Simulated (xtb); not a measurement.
**CH6B2 (SMILES BCB): GFN0-xTB**

Aim: the vertical singlet–triplet gap of CH6B2 at GFN0-xTB, from 2 runs. 

The results are computed with xtb 6.7.1 later snapshot.

11 further runs of the same task are left out: 11 set aside as unsound or not needed.

### 1 The structure to begin with

CH6B2 has 9 atoms, charge 0, and is taken as a singlet. SMILES: `BCB`. The shape is that of a GFN2-xTB optimisation.

Bond lengths: B1–C2 1.569 Å, C2–B3 1.569 Å, B1–H4 1.170 Å, B1–H5 1.170 Å, C2–H6 1.089 Å, C2–H7 1.089 Å, B3–H8 1.170 Å, B3–H9 1.170 Å. Some angles: B1–C2–B3 105.5°, B1–C2–H6 110.4°, B1–C2–H7 110.3°, B3–C2–H6 110.4°, B3–C2–H7 110.3°, C2–B1–H4 120.3°, C2–B1–H5 120.3°, C2–B3–H8 120.3°, C2–B3–H9 120.2°, H6–C2–H7 109.9°.

### 2 Energy and gradient at GFN0-xTB

input.xyz reads:

```xyz
9
start
B     -0.474170     0.646030    -1.001220
C      0.601440    -0.167980    -0.200770
B     -0.064020    -0.495170     1.181390
H     -1.257080     0.090330    -1.669880
H     -0.511500     1.812450    -0.920330
H      1.500290     0.429670    -0.057400
H      0.849040    -1.087940    -0.728080
H      0.048510     0.245550     2.080150
H     -0.692520    -1.472940     1.316130
```

Run with:

```bash
$ xtb --grad -u 0 --gfn 0 -- input.xyz > out.txt 2> xtb.err
```

The program printed:

```text
* xtb version 6.7.1
[...]
          :  # basis functions                  24          :
[...]
          :  # electrons                        16          :
[...]
 Zeroth order Hamiltonian       ...        0 min,  0.000 sec ( 18.479%)
[...]
         ::                     SUMMARY                     ::
         :::::::::::::::::::::::::::::::::::::::::::::::::::::
         :: total energy              -8.114327126523 Eh    ::
         :: gradient norm              0.008502864307 Eh/a0 ::
         :: HOMO-LUMO gap              4.979857119932 eV    ::
         ::.................................................::
         :: H0 energy                 -8.204333328029 Eh    ::
         :: repulsion energy           0.126049379347 Eh    ::
         :: electrostat energy        -0.009462955789 Eh    ::
         :: -> Gsolv                   0.000000000000 Eh    ::
         ::    -> Gsasa                0.000000000000 Eh    ::
         ::    -> Gshift               0.000000000000 Eh    ::
         :: dispersion energy         -0.001401387596 Eh    ::
         :: short-range corr.         -0.025178834454 Eh    ::
         :: add. restraining           0.000000000000 Eh    ::
         :: total charge               0.000000000000 e     ::
         :::::::::::::::::::::::::::::::::::::::::::::::::::::
[...]
         8        2.0000           -0.4495741             -12.2335 (HOMO)
         9                         -0.2665678              -7.2537 (LUMO)
[...]
     #   Z          covCN         q      C6AA      α(0)
     1   5          2.789    -0.132    40.736    10.404
     2   6          3.650    -0.152    26.555     7.483
     3   5          2.789    -0.132    40.735    10.404
     4   1          0.939     0.065     2.142     2.288
     5   1          0.939     0.065     2.142     2.288
     6   1          0.925     0.079     1.990     2.206
     7   1          0.925     0.079     1.989     2.206
     8   1          0.939     0.065     2.142     2.288
     9   1          0.939     0.065     2.142     2.288
[...]
     #   Z sym  total        # sym  WBO       # sym  WBO       # sym  WBO
 ---------------------------------------------------------------------------
     1   5      2.820 --     2      0.950     5      0.890     4      0.890
     2   6      3.835 --     6      0.974     7      0.974     3      0.950
                             1      0.950
     3   5      2.820 --     2      0.950     8      0.890     9      0.890
     4   1      0.886 --     1      0.890
     5   1      0.886 --     1      0.890
     6   1      0.992 --     2      0.974
     7   1      0.992 --     2      0.974
     8   1      0.886 --     3      0.890
     9   1      0.886 --     3      0.890
 ---------------------------------------------------------------------------
[...]
          | TOTAL ENERGY               -8.114327126523 Eh   |
          | GRADIENT NORM               0.008502864307 Eh/α |
          | HOMO-LUMO GAP               4.979857119932 eV   |
           -------------------------------------------------
[...]
```

Standard error:

```text
normal termination of xtb
```

Wall time 0.018 s (1 thread of Arm Neoverse V2, shared host).

### 3 The triplet

.CHRG reads:

```
0
```

.UHF reads:

```
2
```

coord reads:

```
$coord angs
    -0.4741700     0.6460300    -1.0012200  B
     0.6014400    -0.1679800    -0.2007700  C
    -0.0640200    -0.4951700     1.1813900  B
    -1.2570800     0.0903300    -1.6698800  H
    -0.5115000     1.8124500    -0.9203300  H
     1.5002900     0.4296700    -0.0574000  H
     0.8490400    -1.0879400    -0.7280800  H
     0.0485100     0.2455500     2.0801500  H
    -0.6925200    -1.4729400     1.3161300  H
$end
```

Run with:

```bash
$ xtb coord --grad --gfn 0 > coord.out 2> xtb.err
```

The program printed (excerpt; [...] marks lines left out):

```text
* xtb version 6.7.1
[...]
          :  # basis functions                  24          :
[...]
          :  # electrons                        16          :
[...]
 Zeroth order Hamiltonian       ...        0 min,  0.000 sec ( 19.538%)
[...]
         ::                     SUMMARY                     ::
         :::::::::::::::::::::::::::::::::::::::::::::::::::::
         :: total energy              -7.931320765018 Eh    ::
         :: gradient norm              0.060435752972 Eh/a0 ::
         :: HOMO-LUMO gap              1.109655947262 eV    ::
         ::.................................................::
         :: H0 energy                 -8.021326966525 Eh    ::
         :: repulsion energy           0.126049379347 Eh    ::
         :: electrostat energy        -0.009462955789 Eh    ::
         :: -> Gsolv                   0.000000000000 Eh    ::
         ::    -> Gsasa                0.000000000000 Eh    ::
         ::    -> Gshift               0.000000000000 Eh    ::
         :: dispersion energy         -0.001401387596 Eh    ::
         :: short-range corr.         -0.025178834454 Eh    ::
         :: add. restraining           0.000000000000 Eh    ::
         :: total charge               0.000000000000 e     ::
         :::::::::::::::::::::::::::::::::::::::::::::::::::::
[...]
         9        1.0000           -0.2665678              -7.2537 (HOMO)
        10                         -0.2257886              -6.1440 (LUMO)
[...]
          | TOTAL ENERGY               -7.931320765018 Eh   |
          | GRADIENT NORM               0.060435752972 Eh/α |
          | HOMO-LUMO GAP               1.109655947262 eV   |
           -------------------------------------------------
[...]
```

Standard error:

```text
normal termination of xtb
```

Wall time 0.018 s (1 thread of Arm Neoverse V2, shared host).

### 4 Summary of results

Level: GFN0-xTB.

```
                                        quantity         value
                           singlet: total energy   -8.11433 Eh
                          singlet: dipole moment        0.33 D
                            singlet: HOMO energy     -12.23 eV
                            singlet: LUMO energy      -7.25 eV
                          singlet: HOMO–LUMO gap       4.98 eV
                      singlet: dispersion energy  -3.68 kJ/mol
               singlet: largest force on an atom    0.178 eV/Å
         singlet: mean polarisability (D4 model)    41.9 bohr³
                           triplet: total energy   -7.93132 Eh
                          triplet: dipole moment        2.65 D
            triplet: HOMO energy (partly filled)      -7.25 eV
                            triplet: LUMO energy      -6.14 eV
                      triplet: dispersion energy  -3.68 kJ/mol
               triplet: largest force on an atom    2.246 eV/Å
         triplet: mean polarisability (D4 model)    41.9 bohr³
vertical energy of the triplet above the singlet      4.980 eV
```

In words: The method runs without spin polarisation, so open shells lack the exchange term that lowers high spin: such gaps come out too high and can have the wrong sign. At this shape the triplet lies 4.98 eV (480 kJ/mol) above the singlet.
